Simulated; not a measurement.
Input file for the program: R-CCSD(T)/cc-pVTZ on CH4O (SMILES CO), a point of a torsion scan.

Input:
```yaml
crystal:
  periodic: [false, false, false]
  atoms:
    - {symbol: C, position_ang: [-0.37099038, -0.02331779, 0.01033886]}
    - {symbol: O, position_ang: [0.93289349, -0.43138120, -0.35089376]}
    - {symbol: H, position_ang: [-0.55031136, -0.09781486, 1.08302615]}
    - {symbol: H, position_ang: [-1.09874715, -0.65061042, -0.51149747]}
    - {symbol: H, position_ang: [-0.51856878, 1.01497368, -0.29884666]}
    - {symbol: H, position_ang: [1.41964608, -0.70077883, 0.43121012]}
basis:
  gaussian:
    orbitals: cc-pVTZ
magnetization: {spin_polarized: false}
correlation: {method: ccsd_t, electrons: outside_noble_gas}
scf: {lower_state_search: off}
```

Output:

```
WARN dft: RAYON_NUM_THREADS=2 ignored (pool sized by the plan → 2); use --threads N
Functional definition: HF
these checks for a lower state are left out or cut short: stability, starts, cluster_reference, orbital_swaps, neighbouring_geometries, increment
integrals: 0.17 GiB planned
660 factors; integrals over basis functions are off by at most 1.2e-3 eV
mean field: 0.18 GiB planned
mean field evaluation 1: about -3130.0161 eV, gradient 2.9e1 eV
mean field evaluation 2: about -3130.0169 eV, gradient 2.9e1 eV
mean field evaluation 4: about -3131.6750 eV, gradient 2.6e0 eV
mean field evaluation 8: about -3131.6934 eV, gradient 7.9e-5 eV
mean field -3131.69336486 eV, -115.0876084207 hartree, gradient 8.0e-7 eV, S^2 0.000000; 0 other end points of the search recorded, 0 dependent functions left out
2 core orbitals not correlated
reference -3131.69336486 eV, -115.0876084207 hartree; 7, 7 occupied and 107, 107 virtual orbitals, 660 factors
second order -11.64193802 eV of doubles, -0.00000000 eV of singles
coupled cluster: 0.47 GiB planned
cycle   1  -11.84533006 eV  change   -2.0e-1 eV  update   5.9e-2
cycle   2  -12.10795352 eV  change   -2.6e-1 eV  update   1.6e-2
cycle   3  -12.15168636 eV  change   -4.4e-2 eV  update   6.8e-3
cycle   4  -12.14851313 eV  change    3.2e-3 eV  update   1.4e-3
cycle   5  -12.14920569 eV  change   -6.9e-4 eV  update   5.6e-4
cycle   6  -12.14939549 eV  change   -1.9e-4 eV  update   1.7e-4
cycle   7  -12.14931316 eV  change    8.2e-5 eV  update   6.1e-5
cycle   8  -12.14931313 eV  change    2.4e-8 eV  update   2.2e-5
cycle   9  -12.14931219 eV  change    9.4e-7 eV  update   5.9e-6
perturbative correction -0.39997437 eV, -0.0146987869 hartree
Total energy: -3144.24265142 eV, -115.5487861955 hartree
Checks for a lower state left out: stability, starts, cluster_reference, orbital_swaps, neighbouring_geometries, increment
```

The run converged.

Cost: roughly 8 core-seconds.
